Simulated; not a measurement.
# What a trial cell of TiAs relaxes into

Method: DFT PBE, scalar-relativistic, plane waves, PAW. Cutoff 420 eV, Γ-centred k mesh, Gaussian smearing, no spin polarisation in the final step.

The start puts TiAs on the wurtzite structure type (P6_3mc, No. 186), with Ti in place of Zn, As in place of O, at a guessed volume.

```yaml
crystal:
  lattice:
    - [3.76761, 0.00000, 0.00000]
    - [-1.88380, 3.26284, 0.00000]
    - [0.00000, 0.00000, 6.03369]
  atoms:
    - { symbol: Ti, position: [0.33333, 0.66667, 0.00000] }
    - { symbol: Ti, position: [0.66667, 0.33333, 0.50000] }
    - { symbol: As, position: [0.33333, 0.66667, 0.38210] }
    - { symbol: As, position: [0.66667, 0.33333, 0.88210] }
```

Cell and atoms relax at zero pressure; the relaxation can't lower the symmetry of the start. After a coarse first stage the cell is made exact in the group found at 0.06 Å.

The zero of energy is the elements' standard structures at the same level; no fitted shifts are applied.

(1) Describe the relaxed structure.

(2) What are its volume, energy, density and gap?

Results:

(1) It ends in P6_3/mmc (No. 194). Conventional cell: a = 4.405 Å, c = 5.076 Å. Ti is coordinated by 5 As at 2.54 Å; around As lie 5 Ti at 2.54 Å.

```xyz
4
Lattice="4.4046 0.0000 0.0000 -2.2023 3.8145 0.0000 0.0000 0.0000 5.0761" Properties=species:S:1:pos:R:3 pbc="T T T"
Ti    0.0000    2.5430    3.8071
Ti    2.2023    1.2715    1.2690
As    0.0000    2.5430    1.2690
As    2.2023    1.2715    3.8071
```

(2) The volume per atom is 21.32 Å³ and the density is 4.78 g/cm³. The energy over the elements is -0.65 eV/atom and the gap on the 12×12×10 mesh is 0 eV (a metal).

The final run used a 12×12×10 mesh on its 4-atom cell and 0.10 eV smearing. The k mesh leaves about 4 meV/atom of noise in metals. Symmetry constrained the relaxation, so the result can be a saddle point.

Cost: 3 runs of about 1.1 core-minutes in all, on Intel Xeon 6975P-C (Granite Rapids) (shared hosts).